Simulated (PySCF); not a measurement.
Donors bound to In(F)3. Gas-phase values, no solvent. One relaxed conformer stands for each flexible species; it need not be the lowest. Strings in code marks are SMILES.

The LUMO from two functionals at the same geometries (PBE0-D4/def2-SVP), both in PySCF: PBE-D3(BJ)/def2-TZVP and B3LYP-D3(BJ)/def2-TZVP. B3LYP has the VWN-RPA correlation part, as in Gaussian. 

```
species                                    PBE-D3(BJ)/def2-TZVP (eV)
-----------------------------------------  -------------------------
free Lewis acid                                                -4.50
adduct with NH3                                                -2.78
adduct with H2O                                                -3.46
adduct with N(CH3)3 ([In(F)3(N(CH3)3)])                        -2.69
adduct with O(CH3)2 ([In(F)3(O(CH3)2)])                        -3.06
adduct with pyridine ([In(F)3(pyridine)])                      -3.33
free base pyridine (`c1ccncc1`)                                -1.78
adduct with CH3CN                                              -2.49
adduct with CH3OH ([In(F)3(CH3OH)])                            -3.30
```

Problem. What does B3LYP-D3(BJ)/def2-TZVP give for each?

Solution. 
- free Lewis acid: -3.97
- adduct with NH3: -2.23
- adduct with H2O: -2.90
- adduct with N(CH3)3 ([In(F)3(N(CH3)3)]): -2.11
- adduct with O(CH3)2 ([In(F)3(O(CH3)2)]): -2.46
- adduct with pyridine ([In(F)3(pyridine)]): -2.62
- free base pyridine (`c1ccncc1`): -1.03
- adduct with CH3CN: -1.89
- adduct with CH3OH ([In(F)3(CH3OH)]): -2.73
Over these rows, drawn at random from the members with no instability flagged (it was tested for open shells, ions and some series alone), PBE minus B3LYP-D3(BJ): mean -0.60 eV, from -0.74 eV to -0.53 eV.
